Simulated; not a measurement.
## Worked example: correlation energy of Si2, singlet

Geometry: a point of a stretch scan, not a stationary point.

```yaml
atoms:
  - { symbol: Si, position_ang: [0.0000, 0.0000, 0.0000] }
  - { symbol: Si, position_ang: [0.0000, 0.0000, 2.0210] }
```

Basis 6-31G. Only valence electrons are correlated (noble-gas cores frozen), which leaves 8 electrons in 16 orbitals. Prefix R: restricted or restricted open-shell reference.

Full CI is exact within this basis and frozen core; it isn't the basis-set limit.

The cluster runs stand on a determinant 0.31 eV above the lowest RHF solution, chosen by trial CCSD; the correlation energy below is counted from it.

Runs differ by some tens of microhartree through their thresholds, so steps under 0.03 kcal/mol mean nothing.

```json
{"level": "RHF determinant under the cluster runs", "total energy (hartree)": "-577.602145"}
{"level": "RMP2", "total energy (hartree)": "-577.735920"}
{"level": "RCCSD", "total energy (hartree)": "-577.748064"}
{"level": "RCCSD(T)", "total energy (hartree)": "-577.755768"}
{"level": "RCCSDT", "total energy (hartree)": "-577.756379"}
{"level": "RCCSDT(Q)", "total energy (hartree)": "-577.758659"}
{"level": "RCCSDTQ", "total energy (hartree)": "-577.758222"}
{"level": "full CI", "total energy (hartree)": "-577.758536"}
```

Q: What is the correlation energy at full CI, and what share of it do RMP2 and RCCSD(T) recover?

A: E(corr) = -577.758536 − (-577.602145) = -0.156391 hartree = -4.256 eV. RMP2: -0.133775 / -0.156391 = 85.54 %. RCCSD(T): -0.153623 / -0.156391 = 98.23 %.

Q: By how many kcal/mol does RCCSD(T) miss full CI (1 hartree = 627.509 kcal/mol), and which steps make up the rest?

A: -577.755768 − (-577.758536) = 0.002768 hartree = 1.74 kcal/mol. Steps: RCCSDT − RCCSD(T) = -0.38, RCCSDT(Q) − RCCSDT = -1.43, RCCSDTQ − RCCSDT(Q) = 0.27, full CI − RCCSDTQ = -0.20 kcal/mol. With more than one leading determinant such errors change with state and geometry, and needn't cancel in differences.

Run times: 25 timed runs behind this (inputs of 2 atoms) needed 0.51 to 54 s of wall time each (median 4 s), on one thread of Arm Neoverse V1. Among them: CCSD(T)/6-31G (2 runs), 0.87 to 4.9 s each; CCSDT(Q)/6-31G (2 runs), 1.3 to 8.5 s each; CCSDTQ/6-31G (2 runs), 3.9 to 54 s each. Launch command: `dft run in.yaml --threads 1 --pin off --events-out ev --progress --plain --max-ram 2393MiB`. This isn't a like-for-like benchmark. The hosts were shared, and the program was a development build.
